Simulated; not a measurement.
## Nudged elastic band run: C2H2O2

Input file:

```yaml
crystal:
  periodic: [false, false, false]
  atoms:
    - { symbol: O, position_ang: [0.697746, -2.02659, 0.804648] }
    - { symbol: C, position_ang: [0.456564, -0.98308, 0.313378] }
    - { symbol: C, position_ang: [0.196951, 0.196265, -0.262015] }
    - { symbol: O, position_ang: [-1.107698, 0.644953, -0.414573] }
    - { symbol: H, position_ang: [1.043545, 0.740677, -0.720018] }
    - { symbol: H, position_ang: [-1.245108, 1.363774, 0.232479] }
basis:
  gaussian: { orbitals: def2-SVP }
hamiltonian:
  xc: pbe
  dispersion: d4
neb:
  order_check: false
  images: 5
  f_tol: 0.05
  max_iterations: 60
  final_atoms:
    - { symbol: O, position_ang: [0.66674414, -2.07701076, 0.70813046] }
    - { symbol: C, position_ang: [0.45243212, -0.99151589, 0.30259704] }
    - { symbol: C, position_ang: [0.23679685, 0.24842887, -0.15108841] }
    - { symbol: O, position_ang: [-0.82701196, 1.00634663, 0.31720658] }
    - { symbol: H, position_ang: [0.99880242, 0.68904527, -0.82113808] }
    - { symbol: H, position_ang: [-1.48576357, 1.06070487, -0.4018086] }
  initial_path:
    images:
      - { positions_ang: [[0.697746, -2.02659, 0.804648], [0.456564, -0.98308, 0.313378], [0.196951, 0.196265, -0.262015], [-1.107698, 0.644953, -0.414573], [1.043545, 0.740677, -0.720018], [-1.245108, 1.363774, 0.232479]] }
      - { positions_ang: [[0.83132438, -1.96263189, 0.74582195], [0.44786626, -0.96623083, 0.24908795], [0.03946809, 0.13296075, -0.3288658], [-1.03316995, 0.72933558, -0.20672413], [1.04489361, 0.57627614, -0.54715416], [-1.28838239, 1.42628925, 0.04173319]] }
      - { positions_ang: [[0.96490276, -1.89867377, 0.68699591], [0.43916853, -0.94938165, 0.18479789], [-0.11801482, 0.06965649, -0.39571661], [-0.95864191, 0.81371817, 0.00112474], [1.04624222, 0.41187527, -0.37429032], [-1.33165678, 1.48880449, -0.14901262]] }
      - { positions_ang: [[1.09848114, -1.83471566, 0.62816986], [0.43047079, -0.93253248, 0.12050784], [-0.27549773, 0.00635224, -0.46256741], [-0.88411386, 0.89810075, 0.20897361], [1.04759082, 0.24747441, -0.20142648], [-1.37493117, 1.55131974, -0.33975843]] }
      - { positions_ang: [[0.95456881, -1.91548069, 0.6548234], [0.43779123, -0.95219361, 0.18120424], [-0.10473287, 0.08704445, -0.35874108], [-0.86507989, 0.93418271, 0.24505127], [1.03132802, 0.3946647, -0.40799701], [-1.4118753, 1.38778145, -0.36044182]] }
      - { positions_ang: [[0.81065647, -1.99624572, 0.68147693], [0.44511168, -0.97185475, 0.24190064], [0.06603199, 0.16773666, -0.25491474], [-0.84604592, 0.97026467, 0.28112892], [1.01506522, 0.54185498, -0.61456754], [-1.44881943, 1.22424316, -0.38112521]] }
      - { positions_ang: [[0.66674414, -2.07701076, 0.70813046], [0.45243212, -0.99151589, 0.30259704], [0.23679685, 0.24842887, -0.15108841], [-0.82701196, 1.00634663, 0.31720658], [0.99880242, 0.68904527, -0.82113808], [-1.48576357, 1.06070487, -0.4018086]] }
```

Run as:

```bash
$ dft run input.yaml --threads 1 --pin off --max-ram 2048MiB --backend cpu --events-out ev --progress --plain --runs-dir out
```

Output, in part (warnings, iteration lines, the closing report on the highest movable image, with atoms numbered from 0):

```
NEB end point (image 0): max|allowed force component| = 6.841e-3 eV/Å (the criterion of neb.relax_end_points is 1.000e-2)
NEB end point (image 6): max|allowed force component| = 1.360e-2 eV/Å (the criterion of neb.relax_end_points is 1.000e-2)
NEB iter   1: max|band force component| = 1.790e1 eV/Å  barrier→ = 3.6439 eV  barrier← = 3.6438 eV  Δτ_max = 0.1921 Å  (181 SCF iters)
NEB iter   2: max|band force component| = 4.434e0 eV/Å  barrier→ = 1.4153 eV  barrier← = 1.4152 eV  Δτ_max = 0.2000 Å  (176 SCF iters)
NEB iter   3: max|band force component| = 2.469e0 eV/Å  barrier→ = 0.7503 eV  barrier← = 0.7502 eV  Δτ_max = 0.2000 Å  (172 SCF iters)
NEB iter   4: max|band force component| = 1.754e0 eV/Å  barrier→ = 0.4722 eV  barrier← = 0.4721 eV  Δτ_max = 0.2000 Å  (172 SCF iters)
NEB iter   5: max|band force component| = 1.665e0 eV/Å  barrier→ = 0.4622 eV  barrier← = 0.4621 eV  Δτ_max = 0.1810 Å  (163 SCF iters)
NEB iter   6: max|band force component| = 1.998e0 eV/Å  barrier→ = 0.3052 eV  barrier← = 0.3051 eV  Δτ_max = 0.1034 Å  (161 SCF iters)
NEB iter   7: max|band force component| = 1.155e0 eV/Å  barrier→ = 0.1527 eV  barrier← = 0.1526 eV  Δτ_max = 0.0988 Å  (148 SCF iters)
NEB iter   8: max|band force component| = 9.083e-1 eV/Å  barrier→ = 0.1185 eV  barrier← = 0.1184 eV  Δτ_max = 0.0241 Å  (156 SCF iters)
NEB iter   9: max|band force component| = 2.087e-1 eV/Å  barrier→ = 0.1138 eV  barrier← = 0.1137 eV  CI = image 3  Δτ_max = 0.0240 Å  (152 SCF iters)
NEB iter  10: max|band force component| = 8.638e-2 eV/Å  barrier→ = 0.1123 eV  barrier← = 0.1122 eV  CI = image 3  Δτ_max = 0.0102 Å  (154 SCF iters)
NEB iter  11: max|band force component| = 6.601e-2 eV/Å  barrier→ = 0.1115 eV  barrier← = 0.1114 eV  CI = image 3  Δτ_max = 0.0042 Å  (146 SCF iters)
NEB iter  12: max|band force component| = 1.770e-2 eV/Å  barrier→ = 0.1113 eV  barrier← = 0.1112 eV  CI = image 3  Δτ_max = 0.0000 Å  (252 SCF iters)
Total energy: -6187.32227276 eV, -227.3798996061 hartree
Atom 0 at     0.895815    -2.102846     0.676050 Å, force     0.013310    -0.017202     0.006845 eV/Å
Atom 1 at     0.493809    -1.050166     0.315802 Å, force    -0.014751     0.005361    -0.001000 eV/Å
Atom 2 at     0.108345     0.147934    -0.125072 Å, force    -0.005049     0.015784    -0.005447 eV/Å
Atom 3 at    -1.154748     0.676745     0.100518 Å, force     0.007267    -0.001981    -0.004627 eV/Å
Atom 4 at     0.865691     0.711518    -0.694332 Å, force    -0.000569    -0.001270     0.000348 eV/Å
Atom 5 at    -1.166913     1.552813    -0.319067 Å, force    -0.000208    -0.000693     0.003881 eV/Å
Dipole moment:     0.051305     0.523902    -0.274946 e Å
```

It converged. A vibrational analysis at the climbing image gives one clearly imaginary mode, 377i cm⁻¹: a first-order saddle point.

Final band:

```csv
image,path coordinate (Å),energy (eV)
0,0.00,0.000
1,0.30,0.019
2,0.60,0.072
3,0.91,0.111
4,1.21,0.074
5,1.50,0.021
6,1.80,0.000
```

The run took 31 s on 1 thread of AMD EPYC 9R45 96-Core Processor (Zen 5) (shared host), peak memory 0.12 GiB.
